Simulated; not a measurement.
# SiH₄O (singlet): inputs that go wrong at distance O1–H3 along a hydrogen transfer = 0.960 Å

1 input is run for SiH₄O (singlet) as typed; the log has to tell whether the result can be used and what must change.

Method: the settings change from run to run; program: unnamed code, Gaussian basis.

6 further runs of the same task are left out: 2 for a mislabelled method, 4 that didn't finish.

## Step 1: The system

The geometry derives from fragments relaxed apart (PBE0/def2-TZVP) and kept rigid, so it is no stationary point. A hydrogen atom is moved between rigid fragments.

6 atoms, charge 0, spin multiplicity 1.

Atoms are counted from 1 here; the program's logs count them from 0.

Bond lengths: O1–H2 0.960 Å, O1–H3 0.960 Å, Si4–H5 1.526 Å, Si4–H6 1.526 Å. Angles: H2–O1–H3 105.1°, H5–Si4–H6 91.2°.

## Step 2: Try 1

in.yaml

```yaml
crystal:
  periodic: [false, false, false]
  atoms:
    - {symbol: O, position_ang: [-1.954210, 0.017219, 0.000000]}
    - {symbol: H, position_ang: [-2.203520, 0.943795, 0.000000]}
    - {symbol: H, position_ang: [-0.994681, 0.017219, 0.000000]}
    - {symbol: Si, position_ang: [1.104790, 0.017219, 0.000000]}
    - {symbol: H, position_ang: [1.716970, -0.857065, 1.090012]}
    - {symbol: H, position_ang: [1.716970, -0.857065, -1.090012]}
basis:
  gaussian: {orbitals: STO-3G}
magnetization: {spin_polarized: false}
correlation: {method: mrci, electrons: outside_noble_gas}
```

Run with:

```sh
$ dft run in.yaml --threads 1 --pin off --events-out ev --progress --plain --max-ram 2393MiB
```

What it wrote:

```text
Error: YAML parse error: error: line 13 column 23: unknown variant `mrci`, expected one of mp2, rpa, ccsd, ccsd_t, bccd, bccd_t, ccsdt, ccsdt_q, ccsdt_q_b, ccsdtq, fci, sc_nevpt2, fic_nevpt4_sd, fic_mrcisd_q, fic_mrcisd_q_relaxed
  --> <input>:13:23
   |
11 |   gaussian: {orbitals: STO-3G}
12 | magnetization: {spin_polarized: false}
13 | correlation: {method: mrci, electrons: outside_noble_gas}
   |                       ^ unknown variant `mrci`, expected one of mp2, rpa, ccsd, ccsd_t, bccd, bccd_t, ccsdt, ccsdt_q, ccsdt_q_b, ccsdtq, fci, sc_nevpt2, fic_nevpt4_sd, fic_mrcisd_q, fic_mrcisd_q_relaxed
```

Wall time 0.03 s (1 thread of Arm Neoverse V2, shared host).

**Diagnosis.** The run was refused. The method's name isn't one that the program knows. Fix: name one from the list in the message.

## Step 3: How the runs ended

| try | level | ended | cause | time |
| --- | --- | --- | --- | --- |
| 1 | 'mrci'/STO-3G | refused | the method's name isn't one that the program knows | 0.03 s |

1 refused.
